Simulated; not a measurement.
Species: carbon atom, C (charge 0, triplet).

Parts of the frozen-core correlation energy in cc-pVDZ (unnamed code hartree). Frozen orbitals: 1; correlated occupied orbitals by spin: 3 and 1; virtual: 10 and 12. UHF or UKS for open shells. Spin-orbit coupling is left out. Non-relativistic.

| term | value |
|---|---|
| reference (HF) | -37.68654 |
| MP2 opposite-spin | -0.04244 |
| MP2 same-spin | -0.00933 |
| CCSD correlation | -0.07291 |
| (T) | -0.00093 |
| CCSDT minus CCSD(T) | -0.00031 |
| CCSDT(Q) minus CCSD(T) | -0.00033 |
| T1 diagnostic | 0.007 |
| largest doubles amplitude | 0.123 |
| <S^2> of the reference | 2.006 |
